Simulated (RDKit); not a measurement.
# One shape, several levels: C3H5FS (SMILES FCCC=S)

We compute a comparison of 3 runs (MMFF94, UFF, extended Hückel) of C3H5FS. 

The calculation is run with RDKit 2026.09.1.

2 further runs of the same task are left out: 2 set aside as unsound or not needed.

## (1) The system as given

C3H5FS has 10 atoms, charge 0, and is taken as a singlet. SMILES: `FCCC=S`. The shape is that of a GFN2-xTB optimisation. This is one conformer, not always the lowest.

Bond lengths: F1–C2 1.371 Å, C2–C3 1.529 Å, C3–C4 1.487 Å, C4–S5 1.612 Å, C2–H6 1.094 Å, C2–H7 1.095 Å, C3–H8 1.091 Å, C3–H9 1.096 Å, C4–H10 1.086 Å. Some angles: F1–C2–C3 110.3°, C2–C3–C4 111.7°, C3–C4–S5 124.2°, F1–C2–H6 106.8°, F1–C2–H7 106.9°, C3–C2–H6 110.9°, C3–C2–H7 111.5°, C2–C3–H8 109.5°, C2–C3–H9 107.9°, C4–C3–H8 110.5°.

## (2) A single-point energy at MMFF94 (run 1)

The input, mol.xyz:

```xyz
10

F     -1.035880    -1.615500     0.404180
C      0.173910    -1.002150     0.605290
C      0.055320     0.501210     0.352880
C     -0.244030     0.798020    -1.073410
S      0.555710     1.880380    -1.961180
H      0.462670    -1.202420     1.641740
H      0.886220    -1.469750    -0.081850
H      0.976760     0.996700     0.660860
H     -0.770540     0.882150     0.964150
H     -1.060140     0.231360    -1.512670
```

The input, run.py:

```python
# MMFF94 energy with RDKit
import json
import numpy as np
from rdkit import Chem
from rdkit.Chem import AllChem
from rdkit.Chem import rdDetermineBonds

molecule = Chem.MolFromXYZFile("mol.xyz")
rdDetermineBonds.DetermineBonds(molecule, charge=0)
print("perceived SMILES:", Chem.MolToSmiles(Chem.RemoveHs(molecule)))
symbols = [a.GetSymbol() for a in molecule.GetAtoms()]
start = molecule.GetConformer().GetPositions().copy()

props = AllChem.MMFFGetMoleculeProperties(molecule, mmffVariant="MMFF94")
ff = AllChem.MMFFGetMoleculeForceField(molecule, props)
e = ff.CalcEnergy()
g = np.array(ff.CalcGrad()).reshape(-1, 3)
print(f"MMFF94 energy {e:.5f} kcal/mol, gradient norm {np.linalg.norm(g):.4f} kcal/mol/angstrom")
print("atom  type  charge   gradient")
for i, a in enumerate(symbols):
    print(f"{a:<2}{i + 1:<3} {props.GetMMFFAtomType(i):4d} {props.GetMMFFPartialCharge(i):8.4f}  " + " ".join(f"{c:9.4f}" for c in g[i]))
names = ["Bond", "Angle", "StretchBend", "Oop", "Torsion", "VdW", "Ele"]
terms = []
for name in names:
    for other in names:
        getattr(props, f"SetMMFF{other}Term")(other == name)
    terms.append(AllChem.MMFFGetMoleculeForceField(molecule, props).CalcEnergy())
    print(f"{name:<12} {terms[-1]:11.5f} kcal/mol")
json.dump(dict(symbols=symbols, start=start.tolist(), energy=e, gradient=g.tolist(), charges_other=[props.GetMMFFPartialCharge(i) for i in range(len(symbols))], atom_types=[str(props.GetMMFFAtomType(i)) for i in range(len(symbols))], energy_term_names=names, energy_terms=terms), open("results.json", "w"))
```

The run is started by

```sh
$ python run.py
```

The program printed:

```text
perceived SMILES: FCCC=S
MMFF94 energy -1.83080 kcal/mol, gradient norm 66.6097 kcal/mol/angstrom
atom  type  charge   gradient
F 1     11  -0.3400    -5.8246   -9.5511    0.1867
C 2      1   0.3400     4.2982    1.3430    6.4447
C 3      1   0.0610     1.6568    7.0845  -15.5129
C 4      3   0.2590    17.4633   31.7748  -14.1143
S 5     16  -0.3800   -24.9609  -32.7953   23.0421
H 6      5   0.0000    -1.7301   -0.4222    1.3225
H 7      5   0.0000    -1.1071   -0.4640   -1.8743
H 8      5   0.0000    -2.3165   -1.3233   -3.0048
H 9      5   0.0000     0.5442   -1.5312    1.9116
H 10     5   0.0600    11.9769    5.8849    1.5986
Bond             1.32627 kcal/mol
Angle            1.27387 kcal/mol
StretchBend     -0.02505 kcal/mol
Oop              0.00001 kcal/mol
Torsion         -0.78788 kcal/mol
VdW              3.18461 kcal/mol
Ele             -6.80263 kcal/mol
```

It took 0.14 s on 1 thread of Intel Xeon 6975P-C (Granite Rapids), shared host.

## (3) A single-point energy at UFF (run 2)

mol.xyz is that of step 2.

The input, run.py:

```python
# UFF energy with RDKit
import json
import numpy as np
from rdkit import Chem
from rdkit.Chem import AllChem
from rdkit.Chem import rdDetermineBonds

molecule = Chem.MolFromXYZFile("mol.xyz")
rdDetermineBonds.DetermineBonds(molecule, charge=0)
print("perceived SMILES:", Chem.MolToSmiles(Chem.RemoveHs(molecule)))
symbols = [a.GetSymbol() for a in molecule.GetAtoms()]
start = molecule.GetConformer().GetPositions().copy()

ff = AllChem.UFFGetMoleculeForceField(molecule)
e = ff.CalcEnergy()
g = np.array(ff.CalcGrad()).reshape(-1, 3)
print(f"UFF energy {e:.5f} kcal/mol, gradient norm {np.linalg.norm(g):.4f} kcal/mol/angstrom")
json.dump(dict(symbols=symbols, start=start.tolist(), energy=e, gradient=g.tolist()), open("results.json", "w"))
```

The run is started by

```sh
$ python run.py
```

The program printed:

```text
perceived SMILES: FCCC=S
UFF energy 22.96633 kcal/mol, gradient norm 284.1010 kcal/mol/angstrom
```

It took 0.14 s on 1 thread of Intel Xeon 6975P-C (Granite Rapids), shared host.

## (4) The charge distribution at extended Hückel (run 3)

mol.xyz is that of step 3.

The input, job.py:

```python
import json
import numpy as np
from rdkit import Chem
from rdkit.Chem import AllChem
from rdkit.Chem import rdDetermineBonds
from rdkit.Chem import rdEHTTools

mol = Chem.MolFromXYZFile("mol.xyz")
symbols = [a.GetSymbol() for a in mol.GetAtoms()]
start = mol.GetConformer().GetPositions().copy()

ok, res = rdEHTTools.RunMol(mol, keepOverlapAndHamiltonianMatrices=True)
if not ok:
    raise RuntimeError("the extended Hueckel run failed")
eps = np.array(res.GetOrbitalEnergies())
nel = res.numElectrons
homo = (nel + 1) // 2 - 1
print(f"{res.numOrbitals} orbitals, {nel} valence electrons, sum of one-electron energies {res.totalEnergy:.4f} eV")
for i in range(max(0, homo - 3), min(len(eps), homo + 6)):
    print(f"{i + 1:4d} {eps[i]:10.4f} eV", "(HOMO)" if i == homo else "(LUMO)" if i == homo + 1 else "")
q = np.array(res.GetAtomicCharges())
print("Mulliken charges:", " ".join(f"{a}{i + 1}={c:+.3f}" for i, (a, c) in enumerate(zip(symbols, q))))
op = res.GetReducedOverlapPopulationMatrix()
pairs = [(k, i, op[i * (i + 1) // 2 + k]) for i in range(len(symbols)) for k in range(i) if abs(op[i * (i + 1) // 2 + k]) > 0.1]
print("reduced overlap populations above 0.1")
for k, i, p in pairs:
    print(f"  {symbols[k]}{k + 1}-{symbols[i]}{i + 1} {p:7.3f}")
json.dump(dict(symbols=symbols, start=start.tolist(), energy=res.totalEnergy * 23.060548, homo=eps[homo], lumo=eps[homo + 1] if homo + 1 < len(eps) else None, orbital_energies=eps.round(4).tolist(), charges_mulliken=q.tolist(), bond_orders=[[k + 1, i + 1, round(p, 4)] for k, i, p in pairs], nel=nel), open("results.json", "w"))
```

The run is started by

```sh
$ python job.py
```

The program printed:

```text
25 orbitals, 30 valence electrons, sum of one-electron energies -562.8374 eV
  12   -14.2237 eV
  13   -12.5813 eV
  14   -12.3129 eV
  15   -10.5382 eV (HOMO)
  16    -8.6386 eV (LUMO)
  17     3.4396 eV
  18     3.5572 eV
  19     4.2945 eV
  20     7.5658 eV
Mulliken charges: F1=-0.599 C2=+0.622 C3=-0.032 C4=-0.061 S5=+0.012 H6=-0.001 H7=-0.000 H8=+0.017 H9=+0.028 H10=+0.015
reduced overlap populations above 0.1
  F1-C2   0.466
  C2-C3   0.746
  C3-C4   0.807
  C4-S5   1.139
  C2-H6   0.794
  C2-H7   0.796
  C3-H8   0.797
  C3-H9   0.778
  C4-H10   0.794
```

It took 0.12 s on 1 thread of Intel Xeon 6975P-C (Granite Rapids), shared host.

Atomic charges (e):

| atom | Mulliken |
| --- | --- |
| F1 | -0.599 |
| C2 | +0.622 |
| C3 | -0.032 |
| C4 | -0.061 |
| S5 | +0.012 |
| H6 | -0.001 |
| H7 | -0.000 |
| H8 | +0.017 |
| H9 | +0.028 |
| H10 | +0.015 |

## (5) All runs side by side

| run | level | task | energy (Eh) | largest force (eV/Å) | wall time |
| --- | --- | --- | --- | --- | --- |
| 1 | MMFF94 | energy | -0.002918 | 2.048 | 0.14 s |
| 2 | UFF | energy | 0.036599 | 8.974 | 0.14 s |
| 3 | extended Hückel | properties | -20.683891 | – | 0.12 s |

## (6) Outcome

```
                      quantity         value
run 3: sum of orbital energies  -20.68389 Eh
            run 3: HOMO energy     -10.54 eV
            run 3: LUMO energy      -8.64 eV
          run 3: HOMO–LUMO gap       1.90 eV
```

In words: Force-field and semi-empirical energies have zeros of their own, so their totals don't compare. All runs together took 0.4 s, the longest 0.14 s.
